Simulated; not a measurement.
Reactions of `NC(O)(F)C=S`.

Computed with an electronic-structure code on PBE0-D4/def2-TZVP structures; ΔE is electronic, products minus reactants. CCSD(T)/CBS adds triple-zeta CCSD(T) − MP2 to the extrapolated MP2 energy (def2 sets, frozen cores). This one scheme is used for every species, atoms too. Functionals use def2-TZVPP. B3LYP here is the variant with VWN-RPA as its local correlation; programs differ in this. No spin–orbit coupling; open shells (•) take unrestricted orbitals. Spin–orbit coupling would lower the free atoms: a little for C, F, O, S. One conformer a species, not always the lowest.

```
                                       reaction  MP2/CBS(def2) (kcal/mol)  B3LYP-D4 (kcal/mol)
  `NC(O)(F)C=S` + `C=N` → `C=NC(N)(O)F` + `C=S`                       0.0                 -0.6
`NC(O)(F)C=S` → 2 C• + F• + 4 H• + N• + O• + S•                     942.6                912.2
      `NC(O)(F)C=S` + H₂O → `NC(O)(O)F` + `C=S`                       2.1                 -1.2
      `NC(O)(F)C=S` + CH₄ → `CC(N)(O)C=S` + H–F                      -7.8                 -0.9
```

(1) Give the CCSD(T)/CBS values in the same order. (An estimate is asked.)

Largest T1 diagnostic: 0.016, for `C=S`.

## Answers

(1) Computed: -0.8, 914.1, -0.1, -5.2 kcal/mol.

Wall times of runs on species here (2 to 13 atoms): PBE0-D4/def2-TZVPP single point (9 runs), 0.15 to 3.3 s each on 2 to 4 threads, plus one NVIDIA H100 GPU for one of the runs; PBE0-D4/def2-TZVP vibrational analysis (7 runs), 0.8 s to 3.2 min each on 2 to 4 threads. They ran on various AMD EPYC and Arm Neoverse processors (where recorded). Some hosts and some GPUs were shared, and the program was a development build.
